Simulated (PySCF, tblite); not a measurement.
# C4H6O: protonation, NMR shifts, part 3 of 4

tblite 0.8.0 and PySCF 2.14.0. Atoms count from 0. Earlier steps stand in the parts before.

## Step 17: Relaxing the molecule with GFN2-xTB

This step treats C4H7O+, `C[C+](C)C=O`.

Job settings and geometry (Å):

```
{"job": {"kind": "relax", "xc": "GFN2-xTB", "basis": "xTB"}, "charge": 1, "multiplicity": 1}
C     -0.061800     1.293100    -0.738100
C      0.044700     0.133500    -0.121800
C     -0.987900    -0.562700     0.706100
C      1.360500    -0.551000    -0.212900
O      1.605200    -1.621600     0.353400
H     -1.020000     1.869800    -0.715500
H      0.756600     1.729100    -1.311900
H     -1.216000    -1.537800     0.284200
H     -1.921900     0.027500     0.737900
H     -0.660900    -0.738400     1.734900
H      2.124900    -0.034000    -0.814700
H     -0.391300     0.812100    -1.627300
```

Log:

```text
step      E/eV     max force
  0    -425.06156    5.904
  1    -425.40250    5.029
  2    -425.65406    2.129
  3    -425.83800    1.475
  4    -425.97118    1.115
  5    -426.05006    0.654
  6    -426.06991    0.406
  7    -426.08923    0.400
  8    -426.09606    0.349
  9    -426.10537    0.314
 10    -426.11375    0.353
 11    -426.12502    0.452
 12    -426.13367    0.335
 13    -426.13951    0.162
 14    -426.14273    0.151
 15    -426.14468    0.119
 16    -426.14601    0.097
 17    -426.14690    0.081
 18    -426.14768    0.088
 19    -426.14858    0.104
 20    -426.14952    0.114
 21    -426.15022    0.073
 22    -426.15068    0.060
 23    -426.15104    0.051
 24    -426.15138    0.054
 25    -426.15165    0.043
 26    -426.15183    0.035
 27    -426.15201    0.041
 28    -426.15227    0.044
 29    -426.15259    0.055
 30    -426.15292    0.059
 31    -426.15326    0.057
 32    -426.15375    0.065
 33    -426.15457    0.095
 34    -426.15581    0.125
 35    -426.15732    0.121
 36    -426.15885    0.094
 37    -426.16001    0.085
 38    -426.16095    0.074
 39    -426.16171    0.079
 40    -426.16225    0.076
 41    -426.16270    0.070
 42    -426.16320    0.107
 43    -426.16377    0.106
 44    -426.16450    0.078
 45    -426.16534    0.064
 46    -426.16560    0.073
 47    -426.16637    0.091
 48    -426.16688    0.083
 49    -426.16721    0.037
 50    -426.16730    0.018
 51    -426.16734    0.017
 52    -426.16738    0.018
 53    -426.16744    0.018
 54    -426.16749    0.018
 55    -426.16752    0.014
 56    -426.16754    0.015
 57    -426.16759    0.023
 58    -426.16768    0.032
 59    -426.16786    0.048
 60    -426.16815    0.058
 61    -426.16860    0.067
 62    -426.16929    0.092
 63    -426.17011    0.163
 64    -426.17157    0.241
 65    -426.17400    0.278
 66    -426.15458    1.771
 67    -426.18029    0.075
 68    -426.18289    0.076
 69    -426.17287    1.079
 70    -426.18579    0.118
 71    -426.18730    0.109
 72    -426.18941    0.247
 73    -426.19063    0.297
 74    -426.19281    0.218
 75    -426.19431    0.171
 76    -426.19473    0.072
 77    -426.19503    0.087
 78    -426.19534    0.089
 79    -426.19608    0.066
 80    -426.19659    0.056
 81    -426.19709    0.063
 82    -426.19766    0.096
 83    -426.19814    0.067
 84    -426.19846    0.098
 85    -426.19864    0.029
 86    -426.19873    0.017
 87    -426.19877    0.014
 88    -426.19880    0.017
 89    -426.19882    0.017
 90    -426.19883    0.012
 91    -426.19885    0.008
```

Along the way: (not every step is listed)

| step | energy from step 0 (eV) | largest force (eV/Å) |
| --- | --- | --- |
| 0 | 0.0000 | 5.9042 |
| 1 | -0.3409 | 5.0287 |
| 2 | -0.5925 | 2.1289 |
| 3 | -0.7764 | 1.4750 |
| 4 | -0.9096 | 1.1154 |
| 5 | -0.9885 | 0.6543 |
| 6 | -1.0084 | 0.4059 |
| 7 | -1.0277 | 0.4003 |
| 8 | -1.0345 | 0.3488 |
| 15 | -1.0831 | 0.1187 |
| 22 | -1.0891 | 0.0602 |
| 29 | -1.0910 | 0.0553 |
| 36 | -1.0973 | 0.0940 |
| 43 | -1.1022 | 0.1062 |
| 50 | -1.1057 | 0.0180 |
| 57 | -1.1060 | 0.0226 |
| 64 | -1.1100 | 0.2407 |
| 71 | -1.1257 | 0.1092 |
| 78 | -1.1338 | 0.0885 |
| 85 | -1.1371 | 0.0287 |
| 86 | -1.1372 | 0.0174 |
| 87 | -1.1372 | 0.0140 |
| 88 | -1.1372 | 0.0174 |
| 89 | -1.1373 | 0.0166 |
| 90 | -1.1373 | 0.0124 |
| 91 | -1.1373 | 0.0085 |

Close pairs (by a distance rule), those that changed most:

```
  bond  before (Å)  after (Å)  change (Å)
 C0–C1       1.318      1.435      +0.117
 C1–C2       1.495      1.427      -0.068
 C3–O4       1.236      1.191      -0.044
C0–H11       1.063      1.101      +0.037
 C0–H5       1.119      1.088      -0.030
 C1–C3       1.486      1.507      +0.021
 C2–H8       1.105      1.087      -0.018
 C2–H7       1.087      1.101      +0.015
```

The end geometry stands in the next job.

## Step 18: Infrared spectrum with GFN2-xTB

Job settings and geometry (Å):

```
{"job": {"kind": "ir", "xc": "GFN2-xTB", "basis": "xTB"}, "charge": 1, "multiplicity": 1}
C     -0.169380     1.281935    -0.893084
C      0.002042     0.061062    -0.159455
C     -0.988335    -0.544981     0.670610
C      1.329210    -0.651406    -0.217470
O      1.812335    -1.179288     0.734888
H     -1.112903     1.786274    -0.694164
H      0.682527     1.959301    -0.743417
H     -1.225761    -1.565813     0.332476
H     -1.905215     0.027288     0.788758
H     -0.505024    -0.785573     1.636799
H      1.809848    -0.636176    -1.211472
H     -0.097307     1.067053    -1.970107
```

Log:

```text
mode    cm-1     km/mol
  1      22.5     16.03
  2      81.0      3.62
  3     178.8     43.34
  4     244.7     10.87
  5     315.0     18.23
  6     383.3      7.78
  7     577.1      9.29
  8     697.8      4.25
  9     773.5      4.95
 10     868.7      7.55
 11     938.7     11.83
 12     966.1     49.76
 13     982.9     11.52
 14    1196.3    824.86
 15    1255.2     20.11
 16    1274.7     26.92
 17    1280.3     35.59
 18    1290.4     17.70
 19    1314.2     36.09
 20    1326.5     17.29
 21    1415.4     46.25
 22    1474.2    123.72
 23    1768.6     97.38
 24    2811.7      5.77
 25    2814.6     81.47
 26    2875.0     51.65
 27    2902.3    117.01
 28    2936.1     68.81
 29    3048.9      6.87
 30    3057.0      7.81
ZPE 245.661  H(298)-E 266.459  G(298)-E 166.426 kJ/mol  S 335.51 J/(mol K)
```

The strongest bands and the atoms that carry them (share of the mass-weighted mode):

| cm⁻¹ | km/mol | atoms |
| --- | --- | --- |
| 966 | 49.8 | C1 22 %, H9 20 %, C2 13 % |
| 1196 | 824.9 | H9 32 %, H7 22 % |
| 1474 | 123.7 | C1 35 %, C2 15 %, C0 14 % |
| 1769 | 97.4 | C3 55 %, O4 44 % |
| 2815 | 81.5 | H9 74 %, H7 18 % |
| 2875 | 51.6 | H11 68 %, H6 24 % |
| 2902 | 117.0 | H7 75 %, H9 19 % |
| 2936 | 68.8 | H6 69 %, H11 25 % |

## Step 19: Relaxing the molecule at PBE0-D3(BJ)/def2-SVP

This step treats C₄H₇O+, `C[C+](C)C=O`.

The job, as its differences from that of step 18:

```diff
@@ -1,2 +1,2 @@
-{"job": {"kind": "ir", "xc": "GFN2-xTB", "basis": "xTB"}, "charge": 1, "multiplicity": 1}
+{"job": {"xc": "PBE0", "basis": "def2-SVP", "d3": "d3bj", "grid": 1, "kind": "geom"}, "charge": 1, "multiplicity": 1}
 C     -0.169380     1.281935    -0.893084
```

Log:

```text
step   0  E = -231.07492553  max force = 0.011619
step   1  E = -231.07670829  max force = 0.011417
step   2  E = -231.07708404  max force = 0.002327
step   3  E = -231.07718206  max force = 0.000790
step   4  E = -231.07746414  max force = 0.003555
step   5  E = -231.07757252  max force = 0.003420
step   6  E = -231.07766027  max force = 0.000807
step   7  E = -231.07766243  max force = 0.000529
step   8  E = -231.07766563  max force = 0.000416
optimisation converged
```

It took 31 s on 1 thread of Arm Neoverse V1, shared host.

Relaxation path:

```
step  energy from step 0 (eV)  largest force component (eV/Å)
   0                   0.0000                          0.5975
   1                  -0.0485                          0.5871
   2                  -0.0587                          0.1197
   3                  -0.0614                          0.0406
   4                  -0.0691                          0.1828
   5                  -0.0720                          0.1759
   6                  -0.0744                          0.0415
   7                  -0.0745                          0.0272
   8                  -0.0746                          0.0214
```

Distances of close pairs at the start and the end, largest changes first:

```
  bond  before (Å)  after (Å)  change (Å)
 C1–C3       1.507      1.530      +0.023
C0–H11       1.101      1.122      +0.021
 C2–H7       1.101      1.122      +0.021
 C2–H8       1.087      1.097      +0.010
C3–H10       1.104      1.113      +0.009
 C0–H5       1.088      1.097      +0.008
 C1–C2       1.427      1.436      +0.008
 C0–H6       1.099      1.106      +0.007
```

The end geometry stands in the next job.

| at the end point | value |
| --- | --- |
| point group (found at 0.08 Å tolerance) | C1 |
| rotational constants (GHz, main isotopes) | 8.397, 4.125, 2.877 |

## Step 20: Harmonic vibrations (C₄H₇O+, C[C+](C)C=O): PBE0-D3(BJ)/def2-SVP

Job settings and geometry (Å):

```
{"job": {"xc": "PBE0", "basis": "def2-SVP", "d3": "d3bj", "grid": 2, "kind": "hessian"}, "charge": 1, "multiplicity": 1}
C     -0.469798     1.053418    -1.076963
C      0.018986     0.110927    -0.104376
C     -0.782887    -0.539141     0.893245
C      1.496259    -0.282521    -0.174461
O      1.997516    -0.842659     0.753839
H     -1.453386     1.487993    -0.862338
H      0.291094     1.805401    -1.356783
H     -1.050642    -1.521010     0.421370
H     -1.722464    -0.028884     1.139905
H     -0.171158    -0.847513     1.759889
H      2.046053     0.002923    -1.099523
H     -0.554253     0.437319    -2.010481
```

Log:

```text
coarse grid: 9776 points
cycle   1  E = -230.8838006810  dE =  8.855e-01  |g| = 8.196e-01  |ddm| = 3.455e+00
cycle   2  E = -228.6820959745  dE =  2.202e+00  |g| = 2.702e+00  |ddm| = 2.901e+00
cycle   3  E = -231.0044587292  dE = -2.322e+00  |g| = 3.400e-01  |ddm| = 2.667e+00
cycle   4  E = -231.0354147884  dE = -3.096e-02  |g| = 1.082e-01  |ddm| = 5.483e-01
cycle   5  E = -231.0383254676  dE = -2.911e-03  |g| = 1.928e-02  |ddm| = 1.136e-01
cycle   6  E = -231.0383916600  dE = -6.619e-05  |g| = 1.011e-02  |ddm| = 2.431e-02
cycle   7  E = -231.0384127540  dE = -2.109e-05  |g| = 2.142e-03  |ddm| = 1.070e-02
cycle   8  E = -231.0384138496  dE = -1.096e-06  |g| = 9.087e-04  |ddm| = 3.033e-03
final grid: 93648 points
cycle   9  E = -231.0776554642  dE = -7.948e-06  |g| = 1.021e-02  |ddm| = 2.291e-02
cycle  10  E = -231.0775858739  dE =  6.959e-05  |g| = 2.125e-02  |ddm| = 2.663e-02
cycle  11  E = -231.0776767153  dE = -9.084e-05  |g| = 1.761e-03  |ddm| = 1.936e-02
cycle  12  E = -231.0776774298  dE = -7.145e-07  |g| = 1.155e-04  |ddm| = 1.473e-03
cycle  13  E = -231.0776774332  dE = -3.344e-09  |g| = 5.899e-05  |ddm| = 2.475e-04
cycle  14  E = -231.0776774343  dE = -1.069e-09  |g| = 1.375e-05  |ddm| = 8.559e-05
cycle  15  E = -231.0776774344  dE = -1.080e-10  |g| = 6.248e-06  |ddm| = 3.383e-05
cycle  16  E = -231.0776774344  dE = -3.104e-11  |g| = 1.871e-06  |ddm| = 1.885e-05
converged SCF energy = -231.0776774344

mode    cm-1
  1      34.2
  2     102.5
  3     170.4
  4     288.1
  5     384.0
  6     424.9
  7     559.2
  8     603.1
  9     819.5
 10     848.1
 11     955.9
 12     986.6
 13    1068.8
 14    1228.4
 15    1246.4
 16    1278.8
 17    1310.5
 18    1340.5
 19    1373.4
 20    1394.0
 21    1458.7
 22    1527.7
 23    1857.6
 24    2923.2
 25    2940.0
 26    3032.9
 27    3071.7
 28    3077.7
 29    3204.3
 30    3210.7
ZPE 255.534  H(298)-E 275.777  G(298)-E 177.194 kJ/mol  S 330.65 J/(mol K)
```

Wall time 2.4 min (1 thread of Arm Neoverse V1, shared host); peak memory 1.7 GiB.

Zero-point energy 255.53 kJ/mol (xTB gave 245.66).

## Step 21: Single point (C₄H₇O+, C[C+](C)C=O): wB97X-D3(BJ)/def2-TZVP

Geometry: PBE0-D3(BJ)/def2-SVP.

The job, as its differences from that of step 20:

```diff
@@ -1,2 +1,2 @@
-{"job": {"xc": "PBE0", "basis": "def2-SVP", "d3": "d3bj", "grid": 2, "kind": "hessian"}, "charge": 1, "multiplicity": 1}
+{"job": {"kind": "sp", "xc": "wB97X", "basis": "def2-TZVP", "d3": "d3bj", "grid": 2}, "charge": 1, "multiplicity": 1}
 C     -0.469798     1.053418    -1.076963
```

Log:

```text
coarse grid: 9776 points
cycle   1  E = -231.5094540055  dE =  1.139e+00  |g| = 9.063e-01  |ddm| = 2.443e+00
cycle   2  E = -231.3211610551  dE =  1.883e-01  |g| = 1.440e+00  |ddm| = 1.413e+00
cycle   3  E = -231.7027450414  dE = -3.816e-01  |g| = 6.871e-02  |ddm| = 8.610e-01
cycle   4  E = -231.7039450329  dE = -1.200e-03  |g| = 4.114e-02  |ddm| = 1.152e-01
cycle   5  E = -231.7043156104  dE = -3.706e-04  |g| = 8.410e-03  |ddm| = 4.574e-02
cycle   6  E = -231.7043477202  dE = -3.211e-05  |g| = 3.980e-03  |ddm| = 1.577e-02
cycle   7  E = -231.7043537732  dE = -6.053e-06  |g| = 1.021e-03  |ddm| = 7.177e-03
final grid: 93648 points
cycle   8  E = -231.6938907243  dE = -3.834e-05  |g| = 5.062e-03  |ddm| = 4.116e-02
cycle   9  E = -231.6938876493  dE =  3.075e-06  |g| = 6.747e-03  |ddm| = 5.913e-03
cycle  10  E = -231.6938952118  dE = -7.563e-06  |g| = 4.104e-04  |ddm| = 3.487e-03
cycle  11  E = -231.6938952470  dE = -3.521e-08  |g| = 1.782e-04  |ddm| = 4.609e-04
cycle  12  E = -231.6938952552  dE = -8.213e-09  |g| = 2.880e-05  |ddm| = 1.654e-04
converged SCF energy = -231.6938952552
```

Run time: 8.1 s. Hardware: 1 thread of Arm Neoverse V1, shared host.

## Step 22: Protonation: wB97X-D3(BJ)/def2-TZVP

This step combines the energies above: geometries from PBE0-D3(BJ)/def2-SVP, zero-point and thermal terms from PBE0-D3(BJ)/def2-SVP.

Job settings and geometry (Å):

```
{"job": {"kind": "pa", "geom": {"xc": "PBE0", "basis": "def2-SVP", "d3": "d3bj", "grid": 1}, "hess": 1, "level": {"xc": "wB97X", "basis": "def2-TZVP", "d3": "d3bj"}}, "charge": 0, "multiplicity": 1}
C     -0.078045     1.299232    -0.732772
C      0.055416     0.124835    -0.098746
C     -1.005396    -0.555100     0.702922
C      1.363022    -0.565594    -0.192273
O      1.608455    -1.617745     0.342043
H     -1.008979     1.871559    -0.706735
H      0.756143     1.723260    -1.300869
H     -1.227459    -1.546861     0.279180
H     -1.930912     0.034378     0.739083
H     -0.651550    -0.735739     1.729584
H      2.131804    -0.030010    -0.807855
```

Output (the driver's rows laid out field by field):

```text
protonation site by site, wB97X-D3(BJ)/def2-TZVP // PBE0-D3(BJ)/def2-SVP

row 1
  formula                 C4H7O
  charge                  1
  multiplicity            1
  smiles                  C=C(C)C=[OH+]
  kept                    yes
  pieces                  1
  point_group             C1
  atom                    4
  element                 O
  electronic              852.7
  enthalpy                823.17
  free_energy             791.4
  share_gas               1.0

row 2
  formula                 C4H7O
  charge                  1
  multiplicity            1
  smiles                  C=CCC=[OH+]
  kept                    no
  pieces                  1
  point_group             C1
  atom                    1
  element                 C
  faults                  geometry_not_converged
  bonds                   0 1; 0 3; 0 5; 0 6; 1 2; 1 11; 2 7; 2 8; 3 4; 3 10; 4 9
  electronic              812.45
  enthalpy                785.71
  free_energy             753.01
  share_gas               1.881e-07

row 3
  formula                 C4H7O
  charge                  1
  multiplicity            1
  smiles                  C[C+](C)C=O
  kept                    yes
  pieces                  1
  point_group             C1
  atom                    0
  element                 C
  electronic              738.73
  enthalpy                722.39
  free_energy             695.91
  share_gas               1.866e-17
```

Run time: 14 min. Hardware: 1 thread of Arm Neoverse V1, shared host.

Energy given off on adding a proton (kJ/mol, gas phase, 298 K for the thermal columns):

```csv
site,product,electronic,enthalpy,free energy
O4,C=C(C)C=[OH+],852.7,823.2,791.4
C1,C=CCC=[OH+] (rearranged),812.5,785.7,753.0
C0,C[C+](C)C=O,738.7,722.4,695.9
```

The driver flags rows whose values are rough: a geometry that did not converge (C1).

## Step 23: NMR shifts: GIAO PBE0/pcSseg-1

The job, as its differences from that of step 22:

```diff
@@ -1,2 +1,2 @@
-{"job": {"kind": "pa", "geom": {"xc": "PBE0", "basis": "def2-SVP", "d3": "d3bj", "grid": 1}, "hess": 1, "level": {"xc": "wB97X", "basis": "def2-TZVP", "d3": "d3bj"}}, "charge": 0, "multiplicity": 1}
+{"job": {"kind": "nmr", "xc": "PBE0", "basis": "pcSseg-1", "pop": false}, "charge": 0, "multiplicity": 1}
 C     -0.078045     1.299232    -0.732772
```

Level: GIAO PBE0/pcSseg-1 NMR shielding, non-relativistic, gas phase.

Log:

```text
coarse grid: 9152 points
cycle   1  E = -230.7781178920  dE =  5.869e-01  |g| = 7.508e-01  |ddm| = 2.914e+00
cycle   2  E = -230.3809855163  dE =  3.971e-01  |g| = 1.594e+00  |ddm| = 2.624e+00
cycle   3  E = -230.8893720436  dE = -5.084e-01  |g| = 1.383e-01  |ddm| = 2.105e+00
cycle   4  E = -230.8934948569  dE = -4.123e-03  |g| = 6.365e-02  |ddm| = 1.818e-01
cycle   5  E = -230.8944520741  dE = -9.572e-04  |g| = 1.838e-02  |ddm| = 7.281e-02
cycle   6  E = -230.8945276639  dE = -7.559e-05  |g| = 6.974e-03  |ddm| = 1.904e-02
cycle   7  E = -230.8945393264  dE = -1.166e-05  |g| = 1.776e-03  |ddm| = 6.728e-03
cycle   8  E = -230.8945399836  dE = -6.572e-07  |g| = 4.727e-04  |ddm| = 2.575e-03
final grid: 88272 points
cycle   9  E = -230.9350064734  dE = -6.411e-06  |g| = 1.125e-02  |ddm| = 2.193e-02
cycle  10  E = -230.9349367038  dE =  6.977e-05  |g| = 2.209e-02  |ddm| = 2.736e-02
cycle  11  E = -230.9350314165  dE = -9.471e-05  |g| = 2.038e-03  |ddm| = 2.001e-02
cycle  12  E = -230.9350323356  dE = -9.191e-07  |g| = 1.993e-04  |ddm| = 1.762e-03
cycle  13  E = -230.9350323422  dE = -6.619e-09  |g| = 1.086e-04  |ddm| = 2.914e-04
cycle  14  E = -230.9350323448  dE = -2.628e-09  |g| = 3.432e-05  |ddm| = 1.038e-04
cycle  15  E = -230.9350323452  dE = -3.164e-10  |g| = 7.332e-06  |ddm| = 4.036e-05
converged SCF energy = -230.9350323452

GIAO shielding tensors (ppm)
atom      isotropic    diamagn.    paramagn.     s11        s22        s33       span
  0 C       42.826     254.492    -211.667    -75.839     49.763    154.553    230.391
  1 C       29.415     263.949    -234.534    -82.167     19.730    150.683    232.850
  2 C      166.976     245.868     -78.892    156.433    162.774    181.720     25.287
  3 C      -12.259     246.300    -258.559    -99.246    -15.347     77.816    177.062
  4 O     -353.169     399.457    -752.625   -995.166   -420.069    355.729   1350.896
  5 H       24.778      30.657      -5.879     21.118     24.651     28.566      7.448
  6 H       25.249      30.639      -5.390     21.762     25.416     28.568      6.806
  7 H       29.286      29.001       0.285     25.743     27.129     34.986      9.243
  8 H       29.653      29.857      -0.205     25.688     28.928     34.343      8.655
  9 H       29.229      29.054       0.176     25.580     27.237     34.872      9.292
 10 H       21.811      28.727      -6.916     20.543     21.247     23.643      3.100
```

Run time: 6.3 s. Hardware: 1 thread of Arm Neoverse V1, shared host.

Shifts follow as δ = σ(reference) − σ, with reference shieldings (ppm) from runs at the same level and on the same kind of geometry: ¹H TMS 31.27, ¹³C TMS 184.4, ¹⁷O H2O 334.6. The references are single molecules in the gas phase, so shifts against H2O, NH3, PH3, H3PO4 or CFCl3 are not on the usual liquid scales and can be off by tens of ppm. Atoms listed in one row are averaged.

```
     atoms                               environment  σ (ppm)  δ (ppm)  δ scaled to CDCl3
        C3                  aldehyde carbonyl carbon    -12.3    196.7              190.5
        C1                α carbon of a C=C–C=O unit     29.4    155.0              150.0
        C0                β carbon of a C=C–C=O unit     42.8    141.6              137.0
        C2                     allylic methyl carbon    167.0     17.4               16.4
       H10   hydrogen on an aldehyde carbonyl carbon    21.81     9.46               9.18
        H5  hydrogen on a β carbon of a C=C–C=O unit    24.78     6.49               6.37
        H6  hydrogen on a β carbon of a C=C–C=O unit    25.25     6.02               5.92
H7, H8, H9      hydrogen on an allylic methyl carbon    29.39     1.88               2.00
        O4                           aldehyde oxygen   -353.2    687.7                  –
```

The scaled column applies a straight-line fit of computed shieldings to shifts measured in CDCl3 (root-mean-square error 0.21 ppm for H, 2.0 ppm for C).

(Continued in part 4 of 4.)
